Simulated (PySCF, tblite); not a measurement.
# C4H11N: protonation, NMR shifts, part 3 of 3

tblite 0.8.0 and PySCF 2.14.0. Atoms count from 0.

## 15. NMR shifts: GIAO PBE0/pcSseg-1

What the job is given:

```
{"job": {"kind": "nmr", "xc": "PBE0", "basis": "pcSseg-1", "pop": false}, "charge": 0, "multiplicity": 1}
C     -1.187704     0.873488    -0.993636
C     -0.292514     0.363328     0.127906
C     -0.991209    -0.692070     0.975032
C      1.032551    -0.155464    -0.430929
N      1.946190    -0.544778     0.624561
H     -1.452562     0.056566    -1.685900
H     -2.127715     1.287449    -0.597677
H     -0.694243     1.662902    -1.582632
H     -0.050033     1.222212     0.784445
H     -1.317384    -1.537898     0.346162
H     -0.305718    -1.087116     1.737645
H     -1.883805    -0.282558     1.473017
H      1.441311     0.610877    -1.125529
H      0.823161    -1.045618    -1.051401
H      2.773645    -0.993912     0.240597
H      2.272628     0.277466     1.129384
```

With the program's defaults for keys left out, this is: GIAO PBE0/pcSseg-1 NMR shielding, non-relativistic, gas phase.

Log:

```text
coarse grid: 12232 points
cycle   1  E = -213.4304585237  dE =  2.503e-01  |g| = 4.474e-01  |ddm| = 3.232e+00
cycle   2  E = -213.4137846920  dE =  1.667e-02  |g| = 5.324e-01  |ddm| = 8.707e-01
cycle   3  E = -213.4820970904  dE = -6.831e-02  |g| = 3.520e-02  |ddm| = 4.778e-01
cycle   4  E = -213.4822865199  dE = -1.894e-04  |g| = 1.775e-02  |ddm| = 3.777e-02
cycle   5  E = -213.4823537244  dE = -6.720e-05  |g| = 3.755e-03  |ddm| = 1.614e-02
cycle   6  E = -213.4823567298  dE = -3.005e-06  |g| = 8.445e-04  |ddm| = 3.768e-03
final grid: 114920 points
cycle   7  E = -213.5101907332  dE = -3.130e-05  |g| = 8.835e-03  |ddm| = 2.604e-02
cycle   8  E = -213.5101818018  dE =  8.931e-06  |g| = 1.076e-02  |ddm| = 1.648e-02
cycle   9  E = -213.5102106712  dE = -2.887e-05  |g| = 4.450e-04  |ddm| = 9.128e-03
cycle  10  E = -213.5102107088  dE = -3.757e-08  |g| = 1.756e-04  |ddm| = 4.909e-04
cycle  11  E = -213.5102107155  dE = -6.750e-09  |g| = 3.349e-05  |ddm| = 1.514e-04
cycle  12  E = -213.5102107157  dE = -2.295e-10  |g| = 1.221e-05  |ddm| = 4.327e-05
converged SCF energy = -213.5102107157

GIAO shielding tensors (ppm)
atom      isotropic    diamagn.    paramagn.     s11        s22        s33       span
  0 C      161.712     246.941     -85.229    146.040    152.311    186.785     40.745
  1 C      150.956     245.406     -94.450    143.931    150.333    158.605     14.674
  2 C      163.621     247.166     -83.545    146.605    159.400    184.858     38.252
  3 C      131.064     245.880    -114.815    111.459    129.299    152.436     40.977
  4 N      228.753     312.256     -83.503    189.844    243.894    252.521     62.676
  5 H       30.778      30.114       0.664     27.404     28.622     36.309      8.905
  6 H       30.170      29.482       0.688     25.991     27.790     36.729     10.738
  7 H       30.330      29.877       0.453     26.056     27.954     36.981     10.925
  8 H       30.160      32.470      -2.310     27.069     28.385     35.027      7.958
  9 H       31.000      30.307       0.693     27.792     28.395     36.813      9.020
 10 H       28.931      29.492      -0.561     23.462     28.883     34.448     10.985
 11 H       30.434      29.817       0.617     26.404     27.941     36.957     10.553
 12 H       28.395      31.427      -3.032     22.391     29.593     33.200     10.809
 13 H       29.383      31.286      -1.903     25.594     29.581     32.974      7.380
 14 H       30.725      29.546       1.179     23.267     27.609     41.298     18.032
 15 H       31.527      31.025       0.502     24.530     29.595     40.457     15.927
```


The references, computed at this level on geometries of the same kind, shield at (ppm): 1H TMS 31.27, 13C TMS 184.4, 15N NH3 265.7. Their shielding less the atom's gives the shift. The references are single molecules in the gas phase, so shifts against H2O, NH3, PH3, H3PO4 or CFCl3 are not on the usual liquid scales and can be off by tens of ppm. Atoms listed in one row are averaged.

| atoms | environment | σ (ppm) | δ (ppm) | δ scaled to CDCl3 |
| --- | --- | --- | --- | --- |
| C3 | sp3 CH2 bonded to N | 131.1 | 53.3 | 51.3 |
| C1 | sp3 CH | 151.0 | 33.5 | 32.0 |
| C0, C2 | methyl carbon | 162.7 | 21.7 | 20.6 |
| H12, H13 | hydrogen on an sp3 CH2 bonded to N | 28.89 | 2.38 | 2.47 |
| H8 | hydrogen on an sp3 CH | 30.16 | 1.11 | 1.27 |
| H5, H6, H7, H9, H10, H11 | hydrogen on a methyl carbon | 30.27 | 0.99 | 1.16 |
| H14, H15 | hydrogen on an amine nitrogen | 31.13 | 0.14 | – |
| N4 | amine nitrogen | 228.8 | 36.9 | – |

The scaled column applies a straight-line fit of computed shieldings to shifts measured in CDCl3 (root-mean-square error 0.21 ppm for H, 2.0 ppm for C).

## 16. NMR shifts (C4H12N+): GIAO PBE0/pcSseg-1

What the job is given:

```
{"job": {"kind": "nmr", "xc": "PBE0", "basis": "pcSseg-1", "pop": false}, "charge": 1, "multiplicity": 1}
C     -1.192048     0.841382    -1.024034
C     -0.302942     0.366989     0.121432
C     -0.993497    -0.698584     0.968060
C      1.011555    -0.129600    -0.463149
N      1.971322    -0.554315     0.611950
H     -1.459966     0.007844    -1.692222
H     -2.126255     1.262540    -0.628020
H     -0.703975     1.622202    -1.626009
H     -0.078117     1.242317     0.760499
H     -1.208805    -1.602894     0.375886
H     -0.420366    -0.995517     1.864133
H     -1.953854    -0.320698     1.345755
H      1.521632     0.647133    -1.050177
H      0.858536    -1.008418    -1.107881
H      2.849320    -0.927734     0.230683
H      2.209709     0.231693     1.231250
H      1.552208    -1.282868     1.205702
```

Method: GIAO PBE0/pcSseg-1 NMR shielding, non-relativistic, gas phase.

Log:

```text
coarse grid: 12848 points
cycle   1  E = -213.8047848983  dE =  5.372e-01  |g| = 3.769e-01  |ddm| = 3.252e+00
cycle   2  E = -213.8043189287  dE =  4.660e-04  |g| = 4.128e-01  |ddm| = 9.021e-01
cycle   3  E = -213.8472479008  dE = -4.293e-02  |g| = 4.451e-02  |ddm| = 3.752e-01
cycle   4  E = -213.8475901960  dE = -3.423e-04  |g| = 1.729e-02  |ddm| = 4.061e-02
cycle   5  E = -213.8476499951  dE = -5.980e-05  |g| = 4.492e-03  |ddm| = 1.244e-02
cycle   6  E = -213.8476544047  dE = -4.410e-06  |g| = 6.507e-04  |ddm| = 3.914e-03
final grid: 120288 points
cycle   7  E = -213.8738457719  dE = -3.747e-05  |g| = 8.873e-03  |ddm| = 2.527e-02
cycle   8  E = -213.8738395338  dE =  6.238e-06  |g| = 1.033e-02  |ddm| = 1.431e-02
cycle   9  E = -213.8738652826  dE = -2.575e-05  |g| = 4.020e-04  |ddm| = 7.668e-03
cycle  10  E = -213.8738653121  dE = -2.944e-08  |g| = 1.728e-04  |ddm| = 4.438e-04
cycle  11  E = -213.8738653186  dE = -6.540e-09  |g| = 2.771e-05  |ddm| = 1.247e-04
cycle  12  E = -213.8738653188  dE = -1.672e-10  |g| = 5.757e-06  |ddm| = 2.895e-05
converged SCF energy = -213.8738653188

GIAO shielding tensors (ppm)
atom      isotropic    diamagn.    paramagn.     s11        s22        s33       span
  0 C      164.217     246.348     -82.132    148.128    156.665    187.857     39.729
  1 C      154.974     248.649     -93.675    148.458    155.117    161.348     12.890
  2 C      166.976     249.563     -82.587    151.236    161.821    187.872     36.636
  3 C      130.715     252.420    -121.705    104.241    133.762    154.141     49.900
  4 N      210.250     318.494    -108.244    196.890    211.947    221.915     25.025
  5 H       30.160      29.553       0.607     26.310     27.966     36.204      9.894
  6 H       29.413      28.641       0.772     24.805     26.832     36.602     11.798
  7 H       29.882      29.111       0.771     25.046     27.356     37.243     12.197
  8 H       29.483      32.897      -3.414     26.261     27.357     34.832      8.571
  9 H       30.368      30.502      -0.134     26.968     27.488     36.648      9.679
 10 H       30.345      31.322      -0.977     25.316     29.104     36.614     11.298
 11 H       29.243      29.325      -0.082     24.620     26.749     36.359     11.739
 12 H       27.898      31.380      -3.482     22.622     28.199     32.873     10.250
 13 H       28.445      31.779      -3.334     24.077     28.472     32.786      8.709
 14 H       26.688      25.315       1.373     19.784     22.122     38.157     18.373
 15 H       27.257      28.664      -1.407     21.206     23.496     37.071     15.865
 16 H       26.419      29.902      -3.483     18.907     25.394     34.956     16.048
```


Shifts follow as δ = σ(reference) − σ, with reference shieldings (ppm) from runs at the same level and on the same kind of geometry: 1H TMS 31.27, 13C TMS 184.4, 15N NH3 265.7. The references are single molecules in the gas phase, so shifts against H2O, NH3, PH3, H3PO4 or CFCl3 are not on the usual liquid scales and can be off by tens of ppm. Atoms listed in one row are averaged.

| atoms | environment | σ (ppm) | δ (ppm) |
| --- | --- | --- | --- |
| C3 | sp3 CH2 bonded to N | 130.7 | 53.7 |
| C1 | sp3 CH | 155.0 | 29.4 |
| C0, C2 | methyl carbon | 165.6 | 18.8 |
| H14, H15, H16 | hydrogen on an ammonium nitrogen | 26.79 | 4.48 |
| H12, H13 | hydrogen on an sp3 CH2 bonded to N | 28.17 | 3.10 |
| H8 | hydrogen on an sp3 CH | 29.48 | 1.78 |
| H5, H6, H7, H9, H10, H11 | hydrogen on a methyl carbon | 29.90 | 1.37 |
| N4 | ammonium nitrogen | 210.3 | 55.4 |

## 17. Spectra of the species

What the job is given:

```
{"job": {"kind": "pa", "geom": {"xc": "PBE0", "basis": "def2-SVP", "d3": "d3bj", "grid": 1}, "hess": 1, "level": {"xc": "wB97X", "basis": "def2-TZVP", "d3": "d3bj", "solvents": ["cyclohexane"]}, "spectra": true}, "charge": 0, "multiplicity": 1}
C     -1.187704     0.873488    -0.993636
C     -0.292514     0.363328     0.127906
C     -0.991209    -0.692070     0.975032
C      1.032551    -0.155464    -0.430929
N      1.946190    -0.544778     0.624561
H     -1.452562     0.056566    -1.685900
H     -2.127715     1.287449    -0.597677
H     -0.694243     1.662902    -1.582632
H     -0.050033     1.222212     0.784445
H     -1.317384    -1.537898     0.346162
H     -0.305718    -1.087116     1.737645
H     -1.883805    -0.282558     1.473017
H      1.441311     0.610877    -1.125529
H      0.823161    -1.045618    -1.051401
H      2.773645    -0.993912     0.240597
H      2.272628     0.277466     1.129384
```

Log:

```text
nmr CC(C)CN +0: GIAO PBE0/pcSseg-1 NMR shielding, non-relativistic, gas phase
nmr CC(C)C[NH3+] +1: GIAO PBE0/pcSseg-1 NMR shielding, non-relativistic, gas phase
```

Wall time 24 s (1 thread of Arm Neoverse V1, shared host); peak memory 0.74 GiB.

This step only lists the spectra that were run on the species above.

## 18. Single point (C4H11N): r2SCAN-D3(BJ)/6-31G*

Geometry: PBE0-D3(BJ)/def2-SVP.

The job, as its differences from that of step 17:

```diff
@@ -1,2 +1,2 @@
-{"job": {"kind": "pa", "geom": {"xc": "PBE0", "basis": "def2-SVP", "d3": "d3bj", "grid": 1}, "hess": 1, "level": {"xc": "wB97X", "basis": "def2-TZVP", "d3": "d3bj", "solvents": ["cyclohexane"]}, "spectra": true}, "charge": 0, "multiplicity": 1}
+{"job": {"kind": "sp", "xc": "r2SCAN", "basis": "6-31G*", "d3": "d3bj", "grid": 4}, "charge": 0, "multiplicity": 1}
 C     -1.187704     0.873488    -0.993636
```

Log:

```text
coarse grid: 53032 points
cycle   1  E = -213.5660581871  dE =  1.081e-01  |g| = 5.558e-01  |ddm| = 3.267e+00
cycle   2  E = -213.4976253956  dE =  6.843e-02  |g| = 7.651e-01  |ddm| = 1.372e+00
cycle   3  E = -213.6481167758  dE = -1.505e-01  |g| = 4.728e-02  |ddm| = 8.221e-01
cycle   4  E = -213.6485402993  dE = -4.235e-04  |g| = 2.140e-02  |ddm| = 6.629e-02
cycle   5  E = -213.6486458684  dE = -1.056e-04  |g| = 3.985e-03  |ddm| = 2.190e-02
cycle   6  E = -213.6486492507  dE = -3.382e-06  |g| = 1.499e-03  |ddm| = 5.047e-03
final grid: 315096 points
cycle   7  E = -213.6501760942  dE =  2.185e-07  |g| = 2.532e-03  |ddm| = 4.419e-03
cycle   8  E = -213.6501741856  dE =  1.909e-06  |g| = 3.869e-03  |ddm| = 5.827e-03
cycle   9  E = -213.6501775334  dE = -3.348e-06  |g| = 1.769e-04  |ddm| = 3.594e-03
cycle  10  E = -213.6501775410  dE = -7.539e-09  |g| = 2.091e-05  |ddm| = 1.667e-04
converged SCF energy = -213.6501775410
```

Run time: 15 s. Hardware: 1 thread of Arm Neoverse V1, shared host; peak memory 0.48 GiB.

## 19. Single point (C₄H₁₂N+): r2SCAN-D3(BJ)/6-31G*

Geometry: PBE0-D3(BJ)/def2-SVP.

What the job is given:

```
{"job": {"kind": "sp", "xc": "r2SCAN", "basis": "6-31G*", "d3": "d3bj", "grid": 4}, "charge": 1, "multiplicity": 1}
C     -1.192048     0.841382    -1.024034
C     -0.302942     0.366989     0.121432
C     -0.993497    -0.698584     0.968060
C      1.011555    -0.129600    -0.463149
N      1.971322    -0.554315     0.611950
H     -1.459966     0.007844    -1.692222
H     -2.126255     1.262540    -0.628020
H     -0.703975     1.622202    -1.626009
H     -0.078117     1.242317     0.760499
H     -1.208805    -1.602894     0.375886
H     -0.420366    -0.995517     1.864133
H     -1.953854    -0.320698     1.345755
H      1.521632     0.647133    -1.050177
H      0.858536    -1.008418    -1.107881
H      2.849320    -0.927734     0.230683
H      2.209709     0.231693     1.231250
H      1.552208    -1.282868     1.205702
```

Log:

```text
coarse grid: 55504 points
cycle   1  E = -213.9602068628  dE =  3.502e-01  |g| = 4.428e-01  |ddm| = 3.256e+00
cycle   2  E = -213.9264935502  dE =  3.371e-02  |g| = 5.775e-01  |ddm| = 1.224e+00
cycle   3  E = -214.0181545660  dE = -9.166e-02  |g| = 5.489e-02  |ddm| = 6.572e-01
cycle   4  E = -214.0187531484  dE = -5.986e-04  |g| = 2.307e-02  |ddm| = 6.585e-02
cycle   5  E = -214.0188685405  dE = -1.154e-04  |g| = 4.458e-03  |ddm| = 2.062e-02
cycle   6  E = -214.0188733093  dE = -4.769e-06  |g| = 1.190e-03  |ddm| = 5.895e-03
final grid: 330808 points
cycle   7  E = -214.0203407214  dE = -4.517e-07  |g| = 1.363e-03  |ddm| = 3.357e-03
cycle   8  E = -214.0203403642  dE =  3.572e-07  |g| = 1.864e-03  |ddm| = 2.533e-03
cycle   9  E = -214.0203411486  dE = -7.844e-07  |g| = 1.243e-04  |ddm| = 1.418e-03
cycle  10  E = -214.0203411522  dE = -3.555e-09  |g| = 2.475e-05  |ddm| = 1.255e-04
converged SCF energy = -214.0203411522
```

Run time: 17 s. Hardware: 1 thread of Arm Neoverse V1, shared host; peak memory 0.48 GiB.

## 20. Protonation: r2SCAN-D3(BJ)/6-31G*

This step combines the energies above: geometries from PBE0-D3(BJ)/def2-SVP, zero-point and thermal terms from PBE0-D3(BJ)/def2-SVP.

What the job is given:

```
{"job": {"kind": "pa", "geom": {"xc": "PBE0", "basis": "def2-SVP", "d3": "d3bj", "grid": 1}, "hess": 1, "level": {"xc": "r2SCAN", "basis": "6-31G*", "d3": "d3bj", "grid": 4}}, "charge": 0, "multiplicity": 1}
C     -1.187704     0.873488    -0.993636
C     -0.292514     0.363328     0.127906
C     -0.991209    -0.692070     0.975032
C      1.032551    -0.155464    -0.430929
N      1.946190    -0.544778     0.624561
H     -1.452562     0.056566    -1.685900
H     -2.127715     1.287449    -0.597677
H     -0.694243     1.662902    -1.582632
H     -0.050033     1.222212     0.784445
H     -1.317384    -1.537898     0.346162
H     -0.305718    -1.087116     1.737645
H     -1.883805    -0.282558     1.473017
H      1.441311     0.610877    -1.125529
H      0.823161    -1.045618    -1.051401
H      2.773645    -0.993912     0.240597
H      2.272628     0.277466     1.129384
```

Output (the driver's rows laid out field by field):

```text
protonation site by site, r2SCAN-D3(BJ)/6-31G* // PBE0-D3(BJ)/def2-SVP

row 1
  formula                 C4H12N
  charge                  1
  multiplicity            1
  smiles                  CC(C)C[NH3+]
  kept                    yes
  pieces                  1
  point_group             C1
  atom                    4
  element                 N
  electronic              971.86
  enthalpy                938.65
  free_energy             907.25
  share_gas               1.0
```

Run time: 32 s. Hardware: 1 thread of Arm Neoverse V1, shared host; peak memory 0.48 GiB.

Energy given off on adding a proton (kJ/mol, gas phase, 298 K for the thermal columns):

| site | product | electronic | enthalpy | free energy |
| --- | --- | --- | --- | --- |
| N4 | CC(C)C[NH3+] | 971.9 | 938.6 | 907.2 |

## 21. Summary of results

The summary covers parts 1 to 3.

| quantity | value |
| --- | --- |
| strongest single infrared mode (GFN2-xTB) | 2805 cm⁻¹, 125 km/mol |
| zero-point energy (GFN2-xTB) | 92.3 kcal/mol |
| point group | C1 |
| rotational constants (main isotopes) | 7.50, 3.47, 2.65 GHz |
| proton affinity (−ΔH), N4 (wB97X-D3(BJ)/def2-TZVP) | 933.9 kJ/mol |
| 13C shifts against TMS (PBE0/pcSseg-1, means over atoms taken as alike) | 53.3, 33.5, 21.7 ppm |
| 1H shifts against TMS (PBE0/pcSseg-1, means over atoms taken as alike) | 2.38, 1.11, 0.99, 0.14 ppm |
| 15N shifts against NH3 (PBE0/pcSseg-1) | 36.9 ppm |
| proton affinity (−ΔH), N4 (r2SCAN-D3(BJ)/6-31G*) | 938.6 kJ/mol |

What this shows: No mode is imaginary among the 42: a minimum at this level. The strongest single mode, at 2805 cm⁻¹, moves mainly H12. GFN2-xTB is a fitted tight-binding method: band positions and strengths are rough. Its intensities can rank the bands wrongly. The optimisation took 3 steps and gained 0.042 eV; among the close pairs (by a distance rule), C2–H9 changed most, from 1.088 to 1.103 Å (PBE0/def2-SVP). The proton affinity (−ΔH) at N4 is 933.9 kJ/mol at wB97X-D3(BJ)/def2-TZVP; zero-point and thermal terms move it by -33.2 kJ/mol from the electronic value. C3 (sp3 CH2 bonded to N) lies farthest downfield among carbon, at 53.3 ppm; pulled downfield by the heteroatom. The most deshielded hydrogen is H12, H13 (mean) (hydrogen on an sp3 CH2 bonded to N), at 2.38 ppm: its carbon carries N, which withdraws density. At PBE0/pcSseg-1: The largest span, 63 ppm, is at N4, where the paramagnetic term is -84 ppm.
